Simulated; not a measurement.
For Ge (P6₃/mmc, No. 194, 4 atoms in the cell; start mp-1007760; another form than the element's usual one), PBEsol (plane waves, PAW) gives:

| Quantity | Result |
|---|---|
| equilibrium lattice constant a | 3.998 Å |
| lattice parameter c | 6.594 Å |

**Question.** What does PBE-D4 (PAW) give for the same quantities?

**Answer.** 
- lattice constant a: 4.011 Å (goes up by 0.3 %)
- lattice parameter c: 6.621 Å (goes up by 0.4 %)

Changes are worked out from the printed values.

Unless a cell is named, each level is at its own relaxed cell (PBEsol 22.82, PBE-D4 23.06 Å³/atom).

Caveats: the relaxation could not lower the start's symmetry, so the cell can be a saddle point above a distorted one (PBEsol, PBE-D4). The program's density-functional and Hartree–Fock values are scalar-relativistic unless marked +SOC, with PAW data made under PBE.

A start named mp-… is a Materials Project structure, which need not be a measured phase.
